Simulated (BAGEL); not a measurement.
# RI-MP2/6-31G(d) (density fitting with qzvpp-jkfit, spherical functions) run of C2H3FO2 (SMILES O=COCF)

Aim: the energy change on altering one bond length of C2H3FO2 at RI-MP2/6-31G* (density fitting with qzvpp-jkfit, spherical functions), from 2 runs. 

The calculation is run with BAGEL 1.2.2.

1 further run of the same task is left out (set aside as unsound or not needed).

## (1) The molecule

The species is C2H3FO2 (8 atoms), meant as a singlet with charge 0. As SMILES, `O=COCF`. Geometry: relaxed at PBE0-D4/def2-TZVP. This is one conformer, not always the lowest.

Bond lengths: O1–C2 1.196 Å, C2–O3 1.334 Å, O3–C4 1.414 Å, C4–F5 1.349 Å, C2–H6 1.098 Å, C4–H7 1.092 Å, C4–H8 1.092 Å. Angles: O1–C2–O3 125.2°, C2–O3–C4 115.0°, O3–C4–F5 105.8°, O1–C2–H6 125.4°, O3–C2–H6 109.4°, O3–C4–H7 110.1°, O3–C4–H8 110.1°, F5–C4–H7 109.7°, F5–C4–H8 109.7°, H7–C4–H8 111.4°.

## (2) A single-point energy at RI-MP2/6-31G(d) (density fitting with qzvpp-jkfit, spherical functions)

Input file input.json:

```json
{ "bagel": [

{
  "title": "molecule",
  "basis": "6-31gs.json",
  "df_basis": "qzvpp-jkfit",
  "angstrom": true,
  "geometry": [
    { "atom": "O", "xyz": [    0.561400,   -0.695600,    1.563400 ] },
    { "atom": "C", "xyz": [    0.375700,    0.425200,    1.190700 ] },
    { "atom": "O", "xyz": [   -0.041500,    0.770500,   -0.028000 ] },
    { "atom": "C", "xyz": [   -0.266100,   -0.310100,   -0.912300 ] },
    { "atom": "F", "xyz": [   -0.658800,    0.244800,   -2.077600 ] },
    { "atom": "H", "xyz": [    0.521600,    1.329700,    1.796700 ] },
    { "atom": "H", "xyz": [    0.659900,   -0.869100,   -1.063800 ] },
    { "atom": "H", "xyz": [   -1.060000,   -0.952500,   -0.524700 ] }
  ]
},
{
  "title": "hf"
},
{
  "title": "mp2",
  "ncore": 5
}

]}
```

The basis set 6-31G* is read from a file made from the Basis Set Exchange's data (not shown).

On the command line:

```
$ BAGEL_NUM_THREADS=1 BAGEL input.json > input.out
```

Log:

```text
* using 1 threads per process

  ===============================================================
  ===============================================================

  *** Geometry ***

  { "atom" : "O", "xyz" : [      1.060892,     -1.314493,      2.954398 ] },
  { "atom" : "C", "xyz" : [      0.709970,      0.803512,      2.250097 ] },
  { "atom" : "O", "xyz" : [     -0.078424,      1.456034,     -0.052912 ] },
  { "atom" : "C", "xyz" : [     -0.502856,     -0.586004,     -1.723997 ] },
  { "atom" : "F", "xyz" : [     -1.244952,      0.462605,     -3.926095 ] },
  { "atom" : "H", "xyz" : [      0.985681,      2.512769,      3.395271 ] },
  { "atom" : "H", "xyz" : [      1.247030,     -1.642361,     -2.010291 ] },
  { "atom" : "H", "xyz" : [     -2.003110,     -1.799964,     -0.991539 ] },

  Number of auxiliary basis functions:      435

  Since a DF basis is specified, we compute 2- and 3-index integrals:
    o Being stored without compression. Storage requirement is 0.020 GB

  Number of basis functions:       76
  Number of electrons      :       40

    * METHOD: MOLECULE                             0.26

  *** RHF ***

  === Nuclear Repulsion ===
   177.6903050885

      * DIIS with orbital gradients will be used.

  === RHF iteration (6-31gs.json) ===
      0       -326.36707569          0.02519619           0.07
      1       -326.53093669          0.01730652           0.06
      2       -326.63537941          0.00205979           0.06
      3       -326.63728437          0.00117434           0.06
      4       -326.63787583          0.00021436           0.06
      5       -326.63794081          0.00009672           0.06
      6       -326.63795165          0.00004048           0.06
      7       -326.63795349          0.00001043           0.06
      8       -326.63795358          0.00000360           0.06
      9       -326.63795359          0.00000147           0.06
     10       -326.63795359          0.00000054           0.06
     11       -326.63795359          0.00000020           0.06
     12       -326.63795359          0.00000005           0.06
     13       -326.63795359          0.00000002           0.06
     14       -326.63795359          0.00000001           0.06
    * SCF iteration converged.

    * Permanent dipole moment:
           (   -0.024623,    -0.188427,    -0.134550) a.u.

    * METHOD: HF                                   1.07

  *** RHF ***

  === Nuclear Repulsion ===
   177.6903050885

      * DIIS with orbital gradients will be used.

  === RHF iteration (6-31gs.json) ===
      0       -326.63795359          0.00000000           0.06
    * SCF iteration converged.

    * Permanent dipole moment:
           (   -0.024623,    -0.188427,    -0.134550) a.u.

  === DF-MP2 calculation ===

    * freezing 5 orbitals
    * 3-index integral transformation done
    * assembly done

      MP2 correlation energy:   -0.7633150864      0.05

      MP2 total energy:       -327.4012686781

    * METHOD: MP2                                  0.20

  ===============================================================
```

It took 1.8 s on 1 thread of Intel Xeon 6975P-C (Granite Rapids), shared host; peak memory 0.1 GiB.

## (3) The distorted shape

Input file calc.json:

```json
{ "bagel" : [

{
  "title" : "molecule",
  "basis" : "6-31gs.json",
  "df_basis" : "qzvpp-jkfit",
  "angstrom" : true,
  "geometry" : [
    { "atom" : "O", "xyz" : [       0.589255,      -0.863721,       1.619305 ] },
    { "atom" : "C", "xyz" : [       0.375700,       0.425200,       1.190700 ] },
    { "atom" : "O", "xyz" : [      -0.041500,       0.770500,      -0.028000 ] },
    { "atom" : "C", "xyz" : [      -0.266100,      -0.310100,      -0.912300 ] },
    { "atom" : "F", "xyz" : [      -0.658800,       0.244800,      -2.077600 ] },
    { "atom" : "H", "xyz" : [       0.521600,       1.329700,       1.796700 ] },
    { "atom" : "H", "xyz" : [       0.659900,      -0.869100,      -1.063800 ] },
    { "atom" : "H", "xyz" : [      -1.060000,      -0.952500,      -0.524700 ] }
  ]
},

{ "title" : "hf" },

{ "title" : "mp2", "ncore" : 5 }

]}
```

The basis set 6-31G* is read from a file made from the Basis Set Exchange's data (not shown).

On the command line:

```
$ BAGEL_NUM_THREADS=1 BAGEL calc.json > calc.out
```

Log:

```text
* using 1 threads per process

  ===============================================================
  ===============================================================

  *** Geometry ***

  { "atom" : "O", "xyz" : [      1.113531,     -1.632196,      3.060043 ] },
  { "atom" : "C", "xyz" : [      0.709970,      0.803512,      2.250097 ] },
  { "atom" : "O", "xyz" : [     -0.078424,      1.456034,     -0.052912 ] },
  { "atom" : "C", "xyz" : [     -0.502856,     -0.586004,     -1.723997 ] },
  { "atom" : "F", "xyz" : [     -1.244952,      0.462605,     -3.926095 ] },
  { "atom" : "H", "xyz" : [      0.985681,      2.512769,      3.395271 ] },
  { "atom" : "H", "xyz" : [      1.247030,     -1.642361,     -2.010291 ] },
  { "atom" : "H", "xyz" : [     -2.003110,     -1.799964,     -0.991539 ] },

  Number of auxiliary basis functions:      435

  Since a DF basis is specified, we compute 2- and 3-index integrals:
    o Being stored without compression. Storage requirement is 0.020 GB

  Number of basis functions:       76
  Number of electrons      :       40

    * METHOD: MOLECULE                             0.25

  *** RHF ***

  === Nuclear Repulsion ===
   173.1510063008

      * DIIS with orbital gradients will be used.

  === RHF iteration (6-31gs.json) ===
      0       -326.26635336          0.02751850           0.04
      1       -326.38499946          0.02352044           0.04
      2       -326.58490817          0.00326684           0.04
      3       -326.58880677          0.00154266           0.04
      4       -326.58992149          0.00021481           0.06
      5       -326.58997166          0.00010521           0.06
      6       -326.58998190          0.00005189           0.06
      7       -326.58998592          0.00001956           0.05
      8       -326.58998647          0.00000948           0.05
      9       -326.58998659          0.00000408           0.03
     10       -326.58998661          0.00000146           0.04
     11       -326.58998661          0.00000075           0.06
     12       -326.58998661          0.00000023           0.06
     13       -326.58998661          0.00000009           0.06
     14       -326.58998661          0.00000003           0.06
     15       -326.58998661          0.00000001           0.06
     16       -326.58998661          0.00000001           0.06
    * SCF iteration converged.

    * Permanent dipole moment:
           (    0.062470,    -0.515097,     0.075302) a.u.

    * METHOD: HF                                   0.98

  *** RHF ***

  === Nuclear Repulsion ===
   173.1510063008

      * DIIS with orbital gradients will be used.

  === RHF iteration (6-31gs.json) ===
      0       -326.58998661          0.00000000           0.05
    * SCF iteration converged.

    * Permanent dipole moment:
           (    0.062470,    -0.515097,     0.075302) a.u.

  === DF-MP2 calculation ===

    * freezing 5 orbitals
    * 3-index integral transformation done
    * assembly done

      MP2 correlation energy:   -0.7846702146      0.05

      MP2 total energy:       -327.3746568284

    * METHOD: MP2                                  0.18

  ===============================================================
```

Wall time 1.7 s (1 thread of Intel Xeon 6975P-C (Granite Rapids), shared host); peak memory 0.1 GiB.

## (4) What came out

At RI-MP2/6-31G* (density fitting with qzvpp-jkfit, spherical functions), 5 core orbitals frozen:

| quantity | value |
| --- | --- |
| first shape: total energy | -327.40127 Eh |
| first shape: correlation energy (5 core orbitals frozen) | -763.3 mEh |
| distorted shape: total energy | -327.37466 Eh |
| distorted shape: correlation energy (5 core orbitals frozen) | -784.7 mEh |
| energy change with the O1–C2 bond stretched from 1.196 to 1.375 Å | 0.724 eV |

In words: With the O1–C2 bond stretched from 1.196 to 1.375 Å the energy rises by 0.72 eV (16.7 kcal/mol). The first shape isn't relaxed at this level, so the change isn't measured from a minimum.
